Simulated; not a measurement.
Input for the program: SC-NEVPT2 on CASSCF(6,4)/cc-pVTZ on CH3F (SMILES CF), a point of a bond scan (R = 3.751 Å).

Input:
```yaml
crystal:
  periodic: [false, false, false]
  atoms:
    - {symbol: C, position_ang: [-0.62647795, 0.09105665, 0.06073865]}
    - {symbol: F, position_ang: [3.06855386, -0.44600489, -0.29750418]}
    - {symbol: H, position_ang: [-0.90565264, -0.06687285, 1.10338236]}
    - {symbol: H, position_ang: [-0.86462950, 1.11200549, -0.24081309]}
    - {symbol: H, position_ang: [-1.14932132, -0.62077725, -0.57950621]}
basis:
  gaussian:
    orbitals: cc-pVTZ
    pivot_positions_ang: [[-0.62647795, 0.09105665, 0.06073865], [3.06855386, -0.44600489, -0.29750418], [-0.90565264, -0.06687285, 1.10338236], [-0.86462950, 1.11200549, -0.24081309], [-1.14932132, -0.62077725, -0.57950621]]
magnetization: {spin_polarized: false}
correlation: {method: sc_nevpt2, electrons: outside_noble_gas, active_space: {window: {electrons: 6, orbitals: 4}}}
output: {orbitals: {seedname: ./end}}
```

It printed:

```
Functional definition: HF
[...]
integrals: 0.04 GiB planned
685 factors; integrals over basis functions are off by at most 2.5e-4 eV
mean field: 0.15 GiB planned
mean field evaluation 1: about -3772.4337 eV, gradient 4.5e1 eV
mean field evaluation 2: about -3772.4335 eV, gradient 4.5e1 eV
mean field evaluation 4: about -3775.0679 eV, gradient 2.2e1 eV
mean field evaluation 8: about -3776.4672 eV, gradient 1.6e0 eV
mean field evaluation 16: about -3776.5264 eV, gradient 2.1e-6 eV
mean field -3776.52637091 eV, -138.7847843094 hartree, gradient 6.1e-6 eV, S^2 0.000000; 2 other end points of the search recorded, 0 dependent functions left out; unrestricted orbitals would lower it
reference -3776.52637091 eV, -138.7847843094 hartree; 9, 9 occupied and 93, 93 virtual orbitals, 685 factors
configuration interaction: 0.11 GiB planned
configuration interaction: 0.00 GiB planned
state -3781.46090134 eV, -138.9661249579 hartree
state -3781.46090134 eV, -138.9661249579 hartree; corrected -3791.27071240 eV, -139.3266288651 hartree
WARN: 2 active orbitals are nearly empty or full. The corrections depend on them more than the energy does, and are more stable in an active space without them
Total energy: -3791.27071240 eV, -139.3266288651 hartree
```

The run converged.

Warnings raised: idle orbitals.

Cost: about 16 core-seconds (a rough figure).
